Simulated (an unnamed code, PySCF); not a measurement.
Complex: HF (SMILES F) (first 2 atoms) with HF (SMILES F); geometry from B3LYP-D3(BJ)/def2-TZVP, rigid monomers moved along the line of their centres of mass till F1···H4 is 2.07 Å.
(charge 0, multiplicity 1):
```xyz
4

F     -0.002    -0.046     0.241
H     -0.531    -0.702    -0.147
F     -0.153    -0.361     3.207
H     -0.008    -0.139     2.313
```

Counterpoise-corrected where a basis set is named; no monomer relaxation.

Frozen-core correlation. Rows in 6-31G* carry no dispersion term and start afresh at each structure (6-31G* with six Cartesian d functions). MP2/6-31G* freezes PySCF's default core.

Run with the unnamed code (Gaussian orbitals); PySCF for 6-31G* rows. Values without a source in brackets are computed.

**Question.** What is the computed interaction energy (HF/aug-cc-pVQZ)?

**Answer.** -161 meV

The unnamed code is a program for electronic structure.
